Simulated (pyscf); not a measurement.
CH₄ (SMILES C) + H₃C–AlH–NH₂ (SMILES [CH3][AlH][NH2]) -> H₃C–Al(CH₃)–NH₂ (SMILES [CH3][Al]([CH3])[NH2]) + H₂ (SMILES [H][H]), a four-centre exchange (singlet surface; C–H, Al–H broken, Al–C, H–H formed). Optimised with ωB97X-D3(BJ)/def2-SVP in PySCF. Energies in kcal/mol from the separated reactants.

Small-basis levels: PySCF, no dispersion term, spherical d functions. AM1 to PM7: differences of heats of formation from MOPAC, which are fitted to 298 K values and so differ in kind from electronic energies by zero-point and thermal terms. Cost: rough CPU time at the saddle relative to B3LYP/6-31G*, from one job on a shared machine.

| level | barrier | reaction energy | cost |
|---|---|---|---|
| MP2/6-31G* | 49.9 | +7.1 | 0.1 |
| B3LYP/STO-3G | 60.0 | +0.6 | 0.6 |
| B3LYP/6-31G* | 46.2 | +10.0 | 1 |
| B3LYP/6-311+G** | 43.2 | +8.5 | 2 |
| PBE/def2-SVP | (withheld) | +7.6 | 2 |
| PM6 | 42.1 | -50.5 | – |
| PM7 | -31.5 | -27.7 | – |
| ωB97M-D3(BJ)/def2-TZVP | (withheld) | +6.5 | – |

Q: Complete the blanks.

A: 
- PBE/def2-SVP, barrier: 32.7
- ωB97M-D3(BJ)/def2-TZVP, barrier: 39.0

Against the last row the barrier runs from -70.5 (PM7) to +21.1 kcal/mol (B3LYP/STO-3G). At PM7 this geometry lies under both sides, so the entry may be no barrier of that level: it is a single point on another level's saddle. ωB97M-D3(BJ)/def2-TZVP has limits of its own. At the saddle there is also a short Al–H contact that neither side keeps. The same reactants have a lower exit, to H₃C–AlH–CH₃ + NH₃ (barrier +30.2 kcal/mol at ωB97M-D3(BJ)/def2-TZVP, against +39.0 kcal/mol here). This is the saddle that the search found; another between the same sides may lie lower.
